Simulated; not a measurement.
`N[SiH2][AlH2]`. The species carries charge 0 and has multiplicity 1.

Cartesian coordinates in Å:
```
N -0.050 1.499 -0.748
Si -0.324 0.431 0.586
Al 0.270 -1.862 -0.071
H 0.759 1.360 -1.331
H -0.262 2.480 -0.662
H -1.766 0.534 0.959
H 0.411 0.796 1.845
H -0.209 -3.115 0.782
H 1.171 -2.123 -1.359
```

What are the harmonic wavenumbers in cm⁻¹ at PBE0-D4/def2-TZVP (finite differences of forces, unscaled)? (An estimate is asked.)

The program gave: 95, 126, 198, 343, 374, 403, 438, 580, 709, 753, 776, 844, 920, 965, 1586, 1895, 1911, 2118, 2182, 3595, 3689.

Is this a minimum?

Yes, all 21 modes are real.

Give the ideal-gas thermochemistry at 298.15 K and 1 bar (rigid rotor, harmonic oscillator; point group C1, symmetry number 1).

Zero-point energy 146.5 kJ/mol; H(298) − E = 166.7 kJ/mol; entropy 328.9 J/(mol·K), of which translation 162.7, rotation 105.8, vibration 60.4; G(298) − E = 68.7 kJ/mol. Modes under 100 cm⁻¹ are hindered rotations or soft bends, so the harmonic entropy is rough.

Rotational constants (cm⁻¹)?

0.5041, 0.108, 0.09214.

Wall-clock times of runs on this molecule (9 atoms): PBE0-D4/def2-TZVP relaxation, 30 s; PBE0-D4/def2-TZVP vibrational analysis, 69 s. They ran on 2 threads of AMD EPYC 7B13. The hosts were shared with other jobs. The program was a development build.
